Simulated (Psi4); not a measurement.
# U-r2SCAN/def2-TZVP run of BCl2 (SMILES Cl[B]Cl)

Aim: the vertical ionisation energy of BCl2 at U-r2SCAN/def2-TZVP, from 2 runs. 

The calculation is run with Psi4 1.11.

## Step 1: The system as given

The species is BCl2 (3 atoms), meant as a doublet with charge 0. SMILES: `Cl[B]Cl`. Geometry: relaxed at PBE0-D4/def2-TZVP.

Bond lengths: Cl1–B2 1.720 Å, B2–Cl3 1.720 Å. Angles: Cl1–B2–Cl3 125.4°.

## Step 2: A single-point energy at U-r2SCAN/def2-TZVP

File run.py:

```python
import psi4

psi4.set_memory('1600 MB')
psi4.set_num_threads(1)
psi4.core.set_output_file('run.log', False)

molecule = psi4.geometry("""
0 2
Cl     0.70203326    -2.88296618     0.05669178
B     -0.87664395    -0.09505322    -0.48547064
Cl     0.15401268     2.85556515     0.40383447
units au
symmetry c1
no_reorient
no_com
""")

options = {'basis': 'def2-TZVP', 'reference': 'uks', 'puream': True, 'e_convergence': 1e-09, 'd_convergence': 1e-08, 'scf_type': 'pk', 'dft_radial_points': 99, 'dft_spherical_points': 590, 'maxiter': 100}
psi4.set_options(options)

energy_value, wavefunction = psi4.energy("r2scan", return_wfn=True)
psi4.oeprop(wavefunction, "MAYER_INDICES", "MULLIKEN_CHARGES", "QUADRUPOLE", title="R2SCAN")
print('E =', round(energy_value, 9))
for k, v in sorted(psi4.core.scalar_variables().items()):
    print(f'{k:45s} {v:18.10f}')
```

Started as:

```bash
$ python run.py
```

run.log:

```text
[...]
  Running in c1 symmetry.
[...]
  Nuclear repulsion =  102.359078380213532
[...]
  Multiplicity = 2
[...]
  Nalpha       = 20
  Nbeta        = 19
[...]
    Number of basis functions: 105
[...]
   @UKS iter   1:  -945.11731034750278   -2.38893e-02   4.50808e-03 ADIIS/DIIS
[...]
   @UKS iter  12:  -945.21437430785193   -1.70530e-11   7.83345e-09 DIIS
[...]
   @S^2 Observed:                7.545571314E-01
[...]
    Orbital Energies [Eh]
    ---------------------
    Alpha Occupied:
       1A   -101.217907     2A   -101.217900     3A     -9.395515
       4A     -9.395507     5A     -7.137165     6A     -7.137157
       7A     -7.132719     8A     -7.132710     9A     -7.131177
      10A     -7.131169    11A     -6.746723    12A     -0.847589
      13A     -0.816623    14A     -0.495497    15A     -0.425142
      16A     -0.374838    17A     -0.371995    18A     -0.328711
      19A     -0.315859    20A     -0.203205
    Alpha Virtual:
      21A     -0.101081    22A      0.043819    23A      0.062809
      24A      0.086518    25A      0.124436    26A      0.129943
[...]
  @UKS Final Energy:  -945.21437430785193
   => Energetics <=
    Nuclear Repulsion Energy =            102.3590783802135320
    One-Electron Energy =               -1507.1339866641160370
    Two-Electron Energy =                 520.0659517915607921
    DFT Exchange-Correlation Energy =     -60.5054178155102207
    Empirical Dispersion Energy =           0.0000000000000000
    VV10 Nonlocal Energy =                  0.0000000000000000
    Total Energy =                       -945.2143743078519265
[...]
 Multipole Moments:
 ------------------------------------------------------------------------------------
     Multipole            Electronic (a.u.)      Nuclear  (a.u.)        Total (a.u.)
 ------------------------------------------------------------------------------------
 L = 1.  Multiply by 2.5417464519 to convert [e a0] to [Debye]
 Dipole X            :        -10.0641854           10.1695612            0.1053758
 Dipole Y            :          0.9475445           -0.9410836            0.0064608
 Dipole Z            :         -5.3437967            5.4015930            0.0577963
 Magnitude           :                                                    0.1203587
 L = 2.  Multiply by 1.3450342976 to convert [e a0^2] to [Debye ang]
 Quadrupole XX       :        -35.8568823           12.6242233          -23.2326590
 Quadrupole XY       :         26.4545459          -26.5138242           -0.0592783
[...]
  Mulliken Charges: (a.u.)
   Center  Symbol    Alpha    Beta     Spin     Total
       1    CL     8.56748  8.50163  0.06585 -0.06911
       2     B     2.86502  1.99672  0.86830  0.13827
       3    CL     8.56750  8.50165  0.06585 -0.06915
   Total alpha = 20.00000, Total beta = 19.00000, Total charge = -0.00000
  Mayer Bond Indices:
  Total Bond Index:
  Irrep: 1 Size: 3 x 3
[...]
```

On the terminal:

```text
E = -945.214374308
CURRENT ENERGY                                   -945.2143743079
CURRENT REFERENCE ENERGY                         -945.2143743079
DD SOLVATION ENERGY                                 0.0000000000
DFT FUNCTIONAL TOTAL ENERGY                      -945.2143743079
DFT TOTAL ENERGY                                 -945.2143743079
DFT VV10 ENERGY                                     0.0000000000
DFT XC ENERGY                                     -60.5054178155
GRID ELECTRONS ALPHA                               19.9999999501
GRID ELECTRONS BETA                                18.9999999577
GRID ELECTRONS TOTAL                               38.9999999078
NUCLEAR REPULSION ENERGY                          102.3590783802
ONE-ELECTRON ENERGY                             -1507.1339866641
PCM POLARIZATION ENERGY                             0.0000000000
PE ENERGY                                           0.0000000000
SCF ITERATION ENERGY                             -945.2143743079
SCF ITERATIONS                                     12.0000000000
SCF TOTAL ENERGY                                 -945.2143743079
TWO-ELECTRON ENERGY                               520.0659517916
XC GRID RADIAL POINTS                              99.0000000000
XC GRID SPHERICAL POINTS                          590.0000000000
XC GRID TOTAL POINTS                           166079.0000000000
```

Run time: 16 s. Hardware: 1 thread of Intel Xeon 6975P-C (Granite Rapids), shared host; peak memory 0.66 GiB.

## Step 3: The singlet cation: energy and forces at r2SCAN/def2-TZVP

File run_ase.py:

```python
import numpy as np
from ase.calculators.psi4 import Psi4
from ase import Atoms

mol = Atoms(['Cl', 'B', 'Cl'], positions=[
    [0.371500, -1.525600, 0.030000],
    [-0.463900, -0.050300, -0.256900],
    [0.081500, 1.511100, 0.213700],
])
calc = Psi4(atoms=mol, method='r2scan', basis='def2-TZVP', memory='1600MB', num_threads=1, charge=1, multiplicity=1, label='bcl2')
calc.psi4.set_options({'puream': True, 'e_convergence': 1e-09, 'd_convergence': 1e-08, 'scf_type': 'pk', 'dft_radial_points': 99, 'dft_spherical_points': 590})
mol.calc = calc

forces = mol.get_forces()
print(f'energy: {mol.get_potential_energy():.6f} eV')
print('forces / eV A^-1')
print(np.round(forces, 5))
```

Started as:

```bash
$ python run_ase.py
```

bcl2.dat:

```text
[...]
  Running in c1 symmetry.
[...]
  Nuclear repulsion =  102.359078461763886
[...]
  Multiplicity = 1
[...]
  Nalpha       = 19
  Nbeta        = 19
[...]
    Number of basis functions: 105
[...]
   @RKS iter   1:  -944.85991975006868    2.33501e-01   3.20559e-03 ADIIS/DIIS
[...]
   @RKS iter  11:  -944.88825868044876   -9.09495e-13   8.90555e-10 DIIS
[...]
    Orbital Energies [Eh]
    ---------------------
    Doubly Occupied:
       1A   -101.494072     2A   -101.494064     3A     -9.667910
       4A     -9.667902     5A     -7.410940     6A     -7.410932
       7A     -7.404110     8A     -7.404101     9A     -7.403430
      10A     -7.403421    11A     -7.078749    12A     -1.104501
      13A     -1.073062    14A     -0.748344    15A     -0.682862
      16A     -0.620642    17A     -0.619494    18A     -0.572412
      19A     -0.560916
[...]
  @RKS Final Energy:  -944.88825868044876
   => Energetics <=
    Nuclear Repulsion Energy =            102.3590784617638860
    One-Electron Energy =               -1496.7037308501362531
    Two-Electron Energy =                 509.5941340840918201
    DFT Exchange-Correlation Energy =     -60.1377403761681535
    Empirical Dispersion Energy =           0.0000000000000000
    VV10 Nonlocal Energy =                  0.0000000000000000
    Total Energy =                       -944.8882586804487573
[...]
 Multipole Moments:
 ------------------------------------------------------------------------------------
     Multipole            Electronic (a.u.)      Nuclear  (a.u.)        Total (a.u.)
 ------------------------------------------------------------------------------------
 L = 1.  Multiply by 2.5417464519 to convert [e a0] to [Debye]
 Dipole X            :         -0.9422191            0.3969405           -0.5452786
 Dipole Y            :         -0.0588310            0.0247513           -0.0340797
 Dipole Z            :         -0.5169056            0.2177596           -0.2991460
 Magnitude           :                                                    0.6228792
[...]
  -Total Gradient:
     Atom            X                  Y                   Z
    ------   -----------------  -----------------  -----------------
       1        0.044881483541    -0.026494750756     0.021334605015
       2       -0.082996770953    -0.005190980920    -0.045533377261
       3        0.039325269072     0.031761296887     0.024862575239
[...]
```

On the terminal:

```text
energy: -25711.719157 eV
forces / eV A^-1
[[-2.3079   1.36241 -1.09707]
 [ 4.26787  0.26693  2.34142]
 [-2.02219 -1.63323 -1.27849]]
```

It took 16 s on 1 thread of Intel Xeon 6975P-C (Granite Rapids), shared host; peak memory 0.68 GiB.

## Step 4: Summary of results

At U-r2SCAN/def2-TZVP:

| quantity | value |
| --- | --- |
| doublet BCl2: total energy | -945.21437 Eh |
| doublet BCl2: dipole moment | 0.31 D |
| doublet BCl2: HOMO energy (highest over α and β) | -5.53 eV |
| doublet BCl2: LUMO energy (lowest over α and β) | -2.75 eV |
| doublet BCl2: ⟨S²⟩ | 0.755 |
| singlet cation: total energy | -944.88826 Eh |
| singlet cation: HOMO energy | -15.26 eV |
| singlet cation: LUMO energy | -11.73 eV |
| singlet cation: HOMO–LUMO gap | 3.53 eV |
| singlet cation: largest force on an atom | 4.875 eV/Å |
| vertical ionisation energy (to the singlet cation) | 8.874 eV |

In words: The vertical ionisation energy comes to 8.87 eV (205 kcal/mol). Only the singlet of the ionised species was computed; a triplet could lie lower. Mulliken charges (doublet BCl2) run from -0.07 on Cl3 to +0.14 on B2.
